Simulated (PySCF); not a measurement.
## What builds the first ionisation energy along the halogens

All values are computed (PySCF 2.14, energy differences of UHF-based or UKS calculations, no spin-orbit coupling). Each column adds one step, in eV (sums use unrounded values): valence MP2, valence CCSD, valence triples, then the next inner shell at CCSD(T) (Cl 2s 2p, Br 3s 3p 3d, I 4s 4p 4d, At 5s 5p 5d). References (NIST) marked * lie between the lowest fine-structure levels; the others compare directly ((s) semi-empirical, (t) theoretical).

```
                                                                                                          element     UHF  + MP2  + CCSD  + (T)  + inner shell     sum  reference
                                                   Cl [Ne] 3s2 3p5 → [Ne] 3s2 3p4 (def2-TZVPPD, non-relativistic)  11.771  0.960  -0.040  0.043          0.007  12.741     12.974
                                         Br [Ar] 3d10 4s2 4p5 → [Ar] 3d10 4s2 4p4 (def2-TZVPPD, non-relativistic)  10.760  0.812  -0.001  0.036          0.021  11.628     11.844
           I [Kr] 4d10 5s2 5p5 → [Kr] 4d10 5s2 5p4 (def2-TZVPPD with the def2 core potential (28 electrons), ECP)   9.548  0.701   0.018  0.033          0.057  10.358     10.519
At [Xe] 4f14 5d10 6s2 6p5 → [Xe] 4f14 5d10 6s2 6p4 (def2-TZVPPD with the def2 core potential (60 electrons), ECP)   8.975  0.681   0.034  0.033          0.068   9.791    9.318 *
```

What remains against the references is mostly basis incompleteness and, for starred values, spin-orbit coupling.

These are valence bases, so the inner-shell step is incomplete.
